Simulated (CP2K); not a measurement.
# One shape, several levels: doublet CHNS+

Wanted: a comparison of 4 runs (UHF/3-21G, AM1, DFTB2, GFN1-xTB) of doublet CHNS+. 

Program for the calculation: CP2K 2026.2.

4 further runs of the same task are left out: 4 that didn't finish.

### 1 The molecule

CHNS+: 4 atoms, total charge +1, spin state doublet. As SMILES of the parent species, `N=C=S`. The coordinates come from a PBE0-D4/def2-TZVP relaxation. That shape belongs to the parent species and isn't relaxed for this state.

Bond lengths: N1–C2 1.197 Å, C2–S3 1.563 Å, N1–H4 1.004 Å. Angles: N1–C2–S3 174.4°, C2–N1–H4 132.5°.

### 2 A single-point energy at UHF/3-21G (run 1)

The input, molecule.xyz:

```xyz
4

N     -0.250070     0.634650    -0.475270
C      0.306250    -0.206190     0.170680
S      1.162880    -1.237190     0.975330
H     -1.219070     0.808720    -0.670740
```

The input, run.inp:

```
&GLOBAL
  PROJECT run
  RUN_TYPE ENERGY
  PRINT_LEVEL MEDIUM
&END GLOBAL

&FORCE_EVAL
  METHOD QS
  &DFT
    BASIS_SET_FILE_NAME ./3_21g.basis
    POTENTIAL_FILE_NAME POTENTIAL
    CHARGE 1
    MULTIPLICITY 2
    UNRESTRICTED_KOHN_SHAM T
    &QS
      METHOD GAPW
      EPS_DEFAULT 1.0E-10
    &END QS
    &MGRID
      CUTOFF 280
      REL_CUTOFF 50
      NGRIDS 4
    &END MGRID
    &POISSON
      PERIODIC NONE
      POISSON_SOLVER MULTIPOLE
    &END POISSON
    &SCF
      SCF_GUESS ATOMIC
      EPS_SCF 1.0E-06
      MAX_SCF 50
      &OT
        MINIMIZER CG
        PRECONDITIONER FULL_ALL
      &END OT
      &OUTER_SCF
        EPS_SCF 1.0E-06
        MAX_SCF 5
      &END OUTER_SCF
    &END SCF
    &XC
      &XC_FUNCTIONAL NONE
      &END XC_FUNCTIONAL
      &HF
        FRACTION 1
        &SCREENING
          EPS_SCHWARZ 1.0E-10
        &END SCREENING
        &MEMORY
          MAX_MEMORY 1050
        &END MEMORY
      &END HF
    &END XC
    &PRINT
      &MOMENTS
        PERIODIC F
        REFERENCE COM
        MAX_MOMENT 1
      &END MOMENTS
      &MO_CUBES
        NLUMO 1
        NHOMO -1
        WRITE_CUBE F
      &END MO_CUBES
      &LOWDIN ON
      &END LOWDIN
      &HIRSHFELD OFF
      &END HIRSHFELD
      &MO_MOLDEN ON
        NDIGITS 8
        NLUMO 1
      &END MO_MOLDEN
    &END PRINT
  &END DFT
  &SUBSYS
    &CELL
      ABC 9.4 9 8.6
      PERIODIC NONE
    &END CELL
    &TOPOLOGY
      COORD_FILE_NAME molecule.xyz
      COORD_FILE_FORMAT XYZ
      &CENTER_COORDINATES
      &END CENTER_COORDINATES
    &END TOPOLOGY
    &KIND N
      BASIS_SET 3-21G
      POTENTIAL ALL
      LEBEDEV_GRID 194
      RADIAL_GRID 100
    &END KIND
    &KIND C
      BASIS_SET 3-21G
      POTENTIAL ALL
      LEBEDEV_GRID 194
      RADIAL_GRID 100
    &END KIND
    &KIND S
      BASIS_SET 3-21G
      POTENTIAL ALL
      LEBEDEV_GRID 194
      RADIAL_GRID 100
    &END KIND
    &KIND H
      BASIS_SET 3-21G
      POTENTIAL ALL
      LEBEDEV_GRID 194
      RADIAL_GRID 100
    &END KIND
  &END SUBSYS
&END FORCE_EVAL
```

Started as:

```bash
OMP_NUM_THREADS=1 cp2k.psmp -i run.inp > run.out 2>&1
```

Log:

```text
CP2K| version string:                                       CP2K version 2026.2
[...]
 GLOBAL| Method name                                                        CP2K
[...]
 GLOBAL| Run type                                                         ENERGY
[...]
 DFT| Spin unrestricted (spin-polarized) Kohn-Sham calculation               UKS
 DFT| Multiplicity                                                             2
[...]
 DFT| Charge                                                                   1
[...]
 QS| Method:                                                                GAPW
[...]
 QS| Density cutoff [a.u.]:                                                140.0
[...]
 QS| Relative density cutoff [a.u.]:                                        25.0
[...]
                             - Atoms:                                          4
[...]
                             - Spherical basis functions:                     33
[...]
 Number of electrons:                                                         15
[...]
     1 OT CG       0.15E+00    0.8     0.25397104      -473.5848448605 -4.74E+02
[...]
    31 OT CG       0.74E+00    0.3     0.00000085      -487.5964408823 -9.64E-10
  *** SCF run converged in    31 steps ***
[...]
  Overlap energy of the core charge distribution:               0.00001327333433
  Self energy of the core charge distribution:               -250.26628944994525
  Core Hamiltonian energy:                                   -240.65962594753631
  Hartree energy:                                              75.76461434037475
  Exchange-correlation energy:                                  0.00000000000000
  Hartree-Fock Exchange energy:                               -36.78127865380247
[...]
                     Mulliken Population Analysis
 #  Atom  Element  Kind  Atomic population (alpha,beta) Net charge  Spin moment
       1     N        1         4.212321     3.364447    -0.576768     0.847873
       2     C        2         2.549928     3.324044     0.126028    -0.774116
       3     S        3         8.005455     7.034945     0.959600     0.970510
       4     H        4         0.232297     0.276564     0.491139    -0.044267
 # Total charge and spin       15.000000    14.000000     1.000000     1.000000
[...]
  Dipole moment [Debye]
    X= -0.2780775E+01 Y=  0.8923090E+00 Z= -0.8434803E+00  Total=      3.0397996
[...]
 HOMO - LUMO gap [eV] :   10.004431
 ENERGY| Total FORCE_EVAL ( QS ) energy [hartree]           -487.596440882313971
[...]
```

Run time: 41 s. Hardware: 1 thread of Arm Neoverse V1, shared host; peak memory 0.44 GiB.

### 3 A single-point energy at AM1 (run 2)

The input, gas.inp:

```
&FORCE_EVAL
    METHOD Quickstep
    &DFT
        CHARGE 1
        MULTIPLICITY 2
        UKS T
        &QS
            METHOD AM1
            EPS_DEFAULT 1.0E-10
            &SE
                &COULOMB
                    CUTOFF [angstrom] 50
                    RC_RANGE [angstrom] 0
                &END COULOMB
                &EXCHANGE
                    CUTOFF [angstrom] 50
                    RC_RANGE [angstrom] 0
                &END EXCHANGE
            &END SE
        &END QS
        &POISSON
            PERIODIC NONE
            POISSON_SOLVER ANALYTIC
        &END POISSON
        &SCF
            SCF_GUESS ATOMIC
            EPS_SCF 1.0E-07
            MAX_SCF 100
            ADDED_MOS 8
            &DIAGONALIZATION
                ALGORITHM STANDARD
            &END DIAGONALIZATION
            &MIXING
                METHOD DIRECT_P_MIXING
                ALPHA 0.4
            &END MIXING
        &END SCF
        &PRINT
            &MOMENTS
                PERIODIC F
                REFERENCE COM
                MAX_MOMENT 1
            &END MOMENTS
            &MO ON
                ENERGIES T
                OCCUPATION_NUMBERS T
                NDIGITS 6
                &EACH
                    QS_SCF 0
                &END EACH
                ADD_LAST NUMERIC
            &END MO
            &HIRSHFELD OFF
            &END HIRSHFELD
        &END PRINT
    &END DFT
    &SUBSYS
        &CELL
            ABC 14.4 14 13.6
            PERIODIC NONE
        &END CELL
        &COORD
            N     -0.250070     0.634650    -0.475270
            C      0.306250    -0.206190     0.170680
            S      1.162880    -1.237190     0.975330
            H     -1.219070     0.808720    -0.670740
        &END COORD
        &TOPOLOGY
            &CENTER_COORDINATES
            &END CENTER_COORDINATES
        &END TOPOLOGY
    &END SUBSYS
&END FORCE_EVAL

&GLOBAL
    PROJECT gas
    RUN_TYPE ENERGY
    PRINT_LEVEL MEDIUM
&END GLOBAL
```

Started as:

```bash
OMP_NUM_THREADS=1 cp2k.psmp -i gas.inp > gas.out 2>&1
```

Log:

```text
CP2K| version string:                                       CP2K version 2026.2
[...]
 GLOBAL| Method name                                                        CP2K
[...]
 GLOBAL| Run type                                                         ENERGY
[...]
 *** WARNING in qs_environment.F:2191 :: More ADDED_MOs requested for beta ***
 *** spin than available.                                                  ***
 *** WARNING in qs_environment.F:2210 :: More added MOs requested than     ***
 *** available. The full set of unoccupied MOs will be used. Use           ***
 *** 'ADDED_MOS -1' to always use all available MOs and to get rid of this ***
[...]
                             - Atoms:                                          4
[...]
                             - Spherical basis functions:                     13
[...]
 Number of electrons:                                                          8
[...]
     1 P_Mix/Diag. 0.40E+00    0.0     0.48100202       -15.8951423418 -1.59E+01
[...]
    31 DIIS/Diag.  0.63E-07    0.0     0.00000007       -19.6034257162 -5.68E-14
  *** SCF run converged in    31 steps ***
  Core-core repulsion energy [eV]:                            618.06222510635087
  Core Hamiltonian energy [eV]:                              -822.09639264282464
  Two-electron integral energy [eV]:                         -658.80434906165863
  Electronic energy [eV]:                                   -1151.49856717365401
  Total energy [eV]:                                         -533.43634206730303
  Atomic reference energy [eV]:                               543.80152425058805
  Heat of formation [kcal/mol]:                               239.02679846204109
[...]
 SE_DIPOLE| Moment [Debye]          1.66417672       0.17253012      -0.00393786
 SE_DIPOLE| Derivative [a.u.]       0.00000000       0.00000000       0.00000000
 ENERGY| Total FORCE_EVAL ( QS ) energy [hartree]            -19.603425716210943
[...]
```

Wall time 0.34 s (1 thread of Arm Neoverse V1, shared host).

### 4 The energy at DFTB2 (run 3)

molecule.xyz is that of step 2.

The input, calc.inp:

```
&GLOBAL
  PROJECT calc
  RUN_TYPE ENERGY
  PRINT_LEVEL MEDIUM
&END GLOBAL

&FORCE_EVAL
  METHOD QS
  &DFT
    CHARGE 1
    MULTIPLICITY 2
    LSD T
    &QS
      METHOD DFTB
      EPS_DEFAULT 1.0E-10
      &DFTB
        SELF_CONSISTENT T
        &PARAMETER
          PARAM_FILE_PATH DFTB/scc
          PARAM_FILE_NAME scc_parameter
          UFF_FORCE_FIELD uff_table
        &END PARAMETER
      &END DFTB
    &END QS
    &POISSON
      PERIODIC NONE
      POISSON_SOLVER ANALYTIC
    &END POISSON
    &SCF
      SCF_GUESS ATOMIC
      EPS_SCF 1.0E-07
      MAX_SCF 40
      &OT
        MINIMIZER CG
        PRECONDITIONER FULL_SINGLE_INVERSE
      &END OT
      &OUTER_SCF
        EPS_SCF 1.0E-07
        MAX_SCF 10
      &END OUTER_SCF
    &END SCF
    &PRINT
      &MOMENTS
        PERIODIC F
        REFERENCE COM
        MAX_MOMENT 1
      &END MOMENTS
      &MO_CUBES
        NLUMO 3
        NHOMO -1
        WRITE_CUBE F
      &END MO_CUBES
      &HIRSHFELD OFF
      &END HIRSHFELD
    &END PRINT
  &END DFT
  &SUBSYS
    &CELL
      ABC 10.4 10 9.6
      PERIODIC NONE
    &END CELL
    &TOPOLOGY
      COORD_FILE_NAME molecule.xyz
      COORD_FILE_FORMAT XYZ
      &CENTER_COORDINATES
      &END CENTER_COORDINATES
    &END TOPOLOGY
  &END SUBSYS
&END FORCE_EVAL
```

Started as:

```bash
OMP_NUM_THREADS=1 cp2k.psmp calc.inp > calc.out
```

Log:

```text
CP2K| version string:                                       CP2K version 2026.2
[...]
 GLOBAL| Method name                                                        CP2K
[...]
 GLOBAL| Run type                                                         ENERGY
[...]
                             - Atoms:                                          4
[...]
                             - Spherical basis functions:                     18
[...]
 Number of electrons:                                                          8
[...]
     1 OT CG       0.80E-01    0.0     0.17241904        -4.1415699973 -4.14E+00
[...]
    29 OT CG       0.19E+00    0.0     0.00000008        -6.4920137848 -2.99E-13
  *** SCF run converged in    29 steps ***
[...]
 TB_DIPOLE| Moment [Debye]         -2.20511256       1.25509696      -1.06360186
 TB_DIPOLE| Derivative [a.u.]       0.00000000       0.00000000       0.00000000
 *** WARNING in qs_scf_post_tb.F:608 :: Printing of MO cube files not ***
 *** implemented for TB methods.                                      ***
 ENERGY| Total FORCE_EVAL ( QS ) energy [hartree]             -6.492013784808526
[...]
```

Wall time 1.6 s (1 thread of Arm Neoverse V1, shared host).

### 5 The energy at GFN1-xTB (run 4)

The input, calc.inp:

```
&global
    project calc
    run_type ENERGY
    print_level MEDIUM
&end global

&force_eval
    method Quickstep
    &dft
        charge 1
        multiplicity 2
        spin_polarized T
        &qs
            method XTB
            eps_default 1.0E-10
            &xtb
                gfn_type TBLITE
                &tblite
                    method GFN1
                &end tblite
                check_atomic_charges F
            &end xtb
        &end qs
        &poisson
            periodic NONE
            poisson_solver ANALYTIC
        &end poisson
        &scf
            scf_guess ATOMIC
            eps_scf 1.0E-07
            max_scf 150
            added_mos 4
            &diagonalization
                algorithm STANDARD
            &end diagonalization
            &mixing
                method DIRECT_P_MIXING
                alpha 0.4
            &end mixing
            &smear ON
                method FERMI_DIRAC
                electronic_temperature [K] 300
                fixed_magnetic_moment 1.0
            &end smear
        &end scf
        &print
            &moments
                periodic F
                reference COM
                max_moment 1
            &end moments
            &mo ON
                energies T
                occupation_numbers T
                ndigits 6
                &each
                    qs_scf 0
                &end each
                add_last NUMERIC
            &end mo
            &hirshfeld OFF
            &end hirshfeld
        &end print
    &end dft
    &subsys
        &cell
            abc 14.4 14 13.6
            periodic NONE
        &end cell
        &coord
            N     -0.250070     0.634650    -0.475270
            C      0.306250    -0.206190     0.170680
            S      1.162880    -1.237190     0.975330
            H     -1.219070     0.808720    -0.670740
        &end coord
        &topology
            &center_coordinates
            &end center_coordinates
        &end topology
    &end subsys
&end force_eval
```

Started as:

```bash
OMP_NUM_THREADS=1 cp2k.psmp -i calc.inp > calc.out 2>&1
```

Log:

```text
CP2K| version string:                                       CP2K version 2026.2
[...]
 GLOBAL| Method name                                                        CP2K
[...]
 GLOBAL| Run type                                                         ENERGY
[...]
                             - Atoms:                                          4
[...]
                             - Spherical basis functions:                     19
[...]
 Number of electrons:                                                          8
[...]
  *** SCF run converged in    16 steps ***
[...]
  Fermi energy:                                                -0.69126737814963
[...]
 TB_DIPOLE| Moment [Debye]         -2.94446679       1.89832338      -1.58043040
 TB_DIPOLE| Derivative [a.u.]       0.00000000       0.00000000       0.00000000
[...]
 ENERGY| Total FORCE_EVAL ( QS ) energy [hartree]             -8.923248360705603
[...]
```

Wall time 0.32 s (1 thread of Arm Neoverse V1, shared host).

### 6 The series

```csv
run,level,scheme,SCF convergence threshold,energy (Eh),HOMO energy (eV),LUMO energy (eV),wall time
1,UHF/3-21G,GAPW,1e-06,-487.596441,-17.63,-7.62,41 s
2,AM1,–,1e-07,-19.603426,-15.81,-8.59,0.34 s
3,DFTB2,–,1e-07,-6.492014,–,–,1.6 s
4,GFN1-xTB,–,1e-07,-8.923248,-20.55,-20.28,0.32 s
```

### 7 Summary of results

```
                                 quantity         value
                      run 4: total energy   -8.92325 Eh
run 4: HOMO energy (highest over α and β)     -20.55 eV
 run 4: LUMO energy (lowest over α and β)     -20.28 eV
                 run 4: dispersion energy  -2.43 kJ/mol
```

**Reading.** Spin contamination of the reference: run 1 ⟨S²⟩ = 0.94. Force-field and semi-empirical energies have zeros of their own, so their totals don't compare. All runs together took 43 s, the longest 41 s.
